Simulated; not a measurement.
Input

```yaml
crystal:
  lattice:
    - [-2.0124691191, 2.0167105554, 1.6297112481]
    - [2.0167105554, -2.0124691191, 1.6297112481]
    - [2.0108917494, 2.0108917494, -1.6245699147]
  atoms:
    - { symbol: Pa, position: [0.0, 0.0, 0.0] }
hamiltonian:
  xc: blyp
  pseudopotentials:
    kind: paw
    paw:
      Pa: "pseudopotentials/Pa.paw"
basis:
  ecutwfc: 420
  fft_grid_basis: typed
kpoints:
  mp_grid: { grid: [20, 20, 18], shift: [0, 0, 0] }
magnetization:
  spin_polarized: false
scf:
  occupations: { method: fermi_dirac, width: 0.1 }
```

and its output:

```
band count auto-derived: 16 (N_el = 13.0; filled up to band 7; 11 by the electrons, moments and atoms)
Engine: dft, x86_64-unknown-linux-gnu
Pseudopotentials: kind: paw
Pseudopotential: Pa, paw, valence charge 13, recommended cutoff 420 eV (normal) 
Functional definition: BLYP
  parameter beta = 0.0042
  parameter a = 0.04918
  parameter b = 0.132
  parameter c = 0.2533
  parameter d = 0.349
  exchange = b88_x(beta = beta)
  correlation = lyp_c(a = a, b = b, c = c, d = d)
Crystal: 1 atoms, lattice volume = 26.436 Å³
Basis set: ecut = 420 eV, 529 PW (Γ), exchange–correlation on 48×48×48 points (8 copies of the dense FFT grid, shifted against one another)
Bands: 16, of which v1, the nominal top of the filled ones, is band 7 counted from 1 (6 counted from 0)
Symmetry: 4 space group operations
Space group: C2/m (ITA 12), of the structure as read, at distance tolerance 3.0e-5 Å
k-points: 1902 of 7200
Non-local potential: Pa, projectors of the file, l = 0: 3, l = 1: 2, l = 2: 2, l = 3: 3
PAW form: soft (Blöchl's): semilocal exchange-correlation on the pseudo side does not see the compensation charge
PAW frozen core: Pa, regenerated for the run's functional, and the local potential with it (the file was generated under x = pbe(κ = 0.804, μ = 0.2195149727645171), c = pbe(β = 0.06672455060314922))
PAW one-centre angular grid: Pa, 590 points (default); XC on 64 Gauss nodes
Initial density: superposition of atomic densities (neutral atoms: chi_scale 0, normalization atom), corrected by the library's trained network
Initial wavefunctions: pseudopotential atomic-orbital guess
Functional: x = b88, c = lyp
SCF iter   1: F=—  HF=-13679.813845 eV  |F-HF|=—  |Δ(HF+E_count)|=         —  Δρ=1.67e-2  dr2=7.01e-2  ethr=1.77e-3  ⟨swp⟩=5.7  Hψ=172670  notcnv=0
SCF iter   2: F=—  HF=-13679.818507 eV  |F-HF|=—  |Δ(HF+E_count)|=   4.66e-3  Δρ=1.20e-2  dr2=4.15e-2  ethr=5.39e-4  ⟨swp⟩=1.0  Hψ=45650  notcnv=0
SCF iter   3: F=—  HF=-13679.815518 eV  |F-HF|=—  |Δ(HF+E_count)|=   2.99e-3  Δρ=2.17e-3  dr2=9.83e-4  ethr=3.19e-4  ⟨swp⟩=2.9  Hψ=55565  notcnv=0
SCF iter   4: F=—  HF=-13679.815546 eV  |F-HF|=—  |Δ(HF+E_count)|=   2.79e-5  Δρ=9.92e-4  dr2=2.42e-4  ethr=7.57e-6  ⟨swp⟩=2.8  Hψ=43487  notcnv=0
SCF iter   5: F=—  HF=-13679.815456 eV  |F-HF|=—  |Δ(HF+E_count)|=   9.00e-5  Δρ=6.05e-5  dr2=7.52e-7  ethr=1.86e-6  ⟨swp⟩=1.9  Hψ=40333  notcnv=0
SCF iter   6: F=—  HF=-13679.815456 eV  |F-HF|=—  |Δ(HF+E_count)|=   2.34e-7  Δρ=1.49e-5  dr2=2.66e-8  ethr=7.69e-10  ⟨swp⟩=3.0  Hψ=56188  notcnv=0
SCF iter   7: F=-13679.815457 eV  HF=-13679.815457 eV  |F-HF|=1.00e-10  |Δ(HF+E_count)|=   3.23e-8  Δρ=2.38e-6  dr2=8.34e-10  ethr=2.04e-10  ⟨swp⟩=1.0  Hψ=85985  notcnv=0
SCF 1 converged in 7 iterations: F = -13679.815457 eV  dr2 = 8.34e-10
SCF converged after 7 iterations
Free energy (F): -13679.815457 eV
Harris-Foulkes:  -13679.815457 eV  (|F-HF|=1.00e-10)
Internal energy: -13679.728968 eV  (E = F + TS)
E sigma→0 (E₀):  -13679.772212 eV
Entropy (-TS):   -0.086489 eV (-86.489 meV/atom)
Fermi energy:    19.443665 eV
--- Per-component energies (eV) ---
  E_band       = 53.407619
  E_kinetic    = 250.374437
  E_local      = -317.321305  (includes V_loc(G=0)·N_el)
  E_nonlocal   = 190.981853
  E_hartree    = 102.184764
  E_xc         = -231.161487
  E_vxc        = -173.783327  (∫ρ·V_xc dr)
  E_paw        = -12497.382692  (= ΣΔE_a)
  E_vpaw       = -101.213515  (= ΣTr[D̂ρ^β])
  E_aug_tail   = 0.000004  (compensation charges beyond the density's cutoff)
  E_ewald      = -1177.514008
  E_core_change = 0.109466  (= ΣΔE_core)
  E_smearing   = -0.086489  (= −TS)
  E_closure    = 0.000000  (closes the sum)
  Σ components = -13679.815457   (vs F -13679.815457, Δ=0.00e0)
```

Time and hardware: the run behind this took 6.2 s on 4 threads (processor not recorded). The program was a development build.
